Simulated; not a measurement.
bcc Cs was calculated with HSE06 (plane waves, PAW).

Run with plane-wave cutoff 520 eV, 8×8×8 k mesh, Fermi–Dirac smearing of the program's default width, scalar-relativistic PAW data made under PBE.

Computed at the level's own relaxed cell.

Hill averages of the elastic tensor: K = 1.9 GPa, G = 0.5 GPa. Volume 121.811 Å³/atom, mean atomic mass 132.905 u.

Q: Work out the density, the sound velocities of a polycrystal and the elastic Debye temperature at this level.

A: ρ = 1.66054 × 132.905/121.811 = 1.812 g/cm³. v_l = √[(K + 4G/3)/ρ] = 1.190 km/s and v_t = √(G/ρ) = 0.525 km/s. The mean follows from 3/v_m³ = 1/v_l³ + 2/v_t³: v_m = 0.593 km/s. Θ_D = (ħ/k_B) v_m (6π²/V)^(1/3) = 76.38 K Å s/km × 0.593 × 0.7863 Å⁻¹ = 36 K, counting all atoms of the cell. Since G is given to one figure only, the sound velocities and Θ_D are rough: their further digits only follow the arithmetic.

Note: hybrids on metals are sensitive to the k mesh.
